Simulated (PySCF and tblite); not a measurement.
C₄H₄O₂, numbered as in [CH:1]#[C:2][C:3](=[O:4])[O:5][CH3:6].

Conformers came from 60 starts (ETKDG and KDG, MMFF94s, GFN2-xTB); geometries are GFN2-xTB. Energies: PBE0-D3(BJ)/def2-TZVP (IEF-PCM, chloroform), with GFN2-xTB thermal terms (modes under about 100 cm⁻¹ blended into free rotors). Symmetry numbers and mirror images are counted. Conformers within 3 kcal/mol (GFN2-xTB free energy) were kept, 8 at most. GIAO shieldings: B97-2/pcSseg-1 (IEF-PCM, chloroform). Shifts are against TMS (¹H), TMS (¹³C) at the same level. (PySCF 2.14, tblite 0.8.)

Torsions listed: O4–C3–O5–C6.

```tsv
conformer	shape	weight %	dipole D
1	0°	100.0	2.28
```

Problem. How do the computed shifts compare with measured ones?

Solution. 
```json
{"nucleus": "¹H", "signal": "H1", "leading conformer": "2.68", "average": "2.68", "measured": "2.88", "medium": "CDCl3"}
{"nucleus": "¹H", "signal": "H6", "leading conformer": "4.05", "average": "4.05", "measured": "3.81", "medium": "CDCl3"}
{"nucleus": "¹³C", "signal": "C3", "leading conformer": "158.8", "average": "158.8", "measured": "153.1", "medium": "CDCl3"}
{"nucleus": "¹³C", "signal": "C6", "leading conformer": "55.1", "average": "55.1", "measured": "53", "medium": "CDCl3"}
```

Measured values: Pretsch, Buehlmann, Badertscher, Structure Determination of Organic Compounds, 4th ed. (2009); Stadelmann, Balmer, Riniker, Ebert, PCCP 2022. Mean difference for ¹H: 0.02 ppm, scatter 0.22 ppm. Mean difference for ¹³C: 3.90 ppm, scatter 1.80 ppm. The computed shifts are unscaled and lack vibrational corrections.

The run behind this (10 atoms in its input) took 35 s of wall time on one thread of Arm Neoverse V2. The host was shared, so the time is rough.
